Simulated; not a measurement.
Species: CH₆FSi₂, charge 0, multiplicity 2. It need not be the lowest isomer of its formula. 
Structure (B3LYP-D3(BJ)/def2-TZVP minimum search):
SMILES: F[SiH]C[SiH3]
```xyz
10

F      1.5812    -0.8740    -0.8581
Si     1.2706     0.5313    -0.1240
C     -0.2528     0.3106     0.9395
Si    -1.8380    -0.1600     0.0407
H      2.4777     0.8551     0.6912
H     -0.4187     1.2510     1.4752
H     -0.0264    -0.4540     1.6922
H     -1.6748    -1.4616    -0.6439
H     -2.9599    -0.2625     1.0041
H     -2.1686     0.8757    -0.9663
```
Charge 0, spin multiplicity 2.


Quantity: enthalpy of formation at 298 K (from the atomisation energy, B3LYP-D3(BJ)/def2-TZVP harmonic zero-point and thermal terms from the program, and the atoms' enthalpies of formation in the G2/97 table, which holds older values for B and Si; no spin-orbit terms, and no core term in the frozen-core levels), in kcal/mol. Cores are frozen in the correlated levels unless marked. Open shells are spin-unrestricted. No spin-orbit coupling. Non-relativistic. The coupled-cluster limit lacks core correlation, which all-electron functionals hold. Basis-set limits of correlation are two-point, X^-3; Hartree-Fock from the larger set.

```csv
level,program,enthalpy of formation at 298 K (kcal/mol)
HF/6-31G*,unnamed code,148.0
```

Estimate the value at CCSD(T)/CBS(aug-cc-pV(T+d)Z,aug-cc-pV(Q+d)Z) as computed with an electronic-structure code.

-54.9 kcal/mol
